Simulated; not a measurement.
Species: SO2, charge 0, triplet. This triplet is an excited state, 3.2 eV above the singlet at CCSD(T)/cc-pV(5+d)Z. SO2 (parent SMILES S(=O)=O, triplet).
B3LYP-D3(BJ)/def2-TZVP minimum from the program:
```
S
O 1 1.5003
O 1 1.5003 2 125.56
```
Charge 0, spin multiplicity 3.

Total energies in aug-cc-pV(D+d)Z, 18 correlated electrons, 7 frozen orbitals. Radicals and triplets start from unrestricted determinants; spin-orbit coupling is neglected. Correlated methods leave the cores frozen. No relativity. The UHF reference of O2S (parent SMILES O=S=O, triplet) is spin-contaminated (<S^2> up to 0.09 over the pure value in the sets run). The determinant of O2S (parent SMILES O=S=O, triplet) is a saddle point of the SCF energy; a lower one exists, which strains HF and MP2. The spin of O2S (parent SMILES O=S=O, triplet) was assumed, and the state is the lowest found for it at CCSD, though not in SCF energy.

```csv
method,program,energy (Eh),minus CCSDT(Q) (mEh)
HF,unnamed code,-547.14543,564.39
MP2,unnamed code,-547.67105,38.77
CCSD,unnamed code,-547.68049,29.33
CCSD(T),unnamed code,-547.70528,4.54
CCSDT(Q),unnamed code,-547.70982,0.00
```

Rough core times of the program's runs on a shared machine: CCSD(T) 30 s, CCSDT(Q) 7 min.
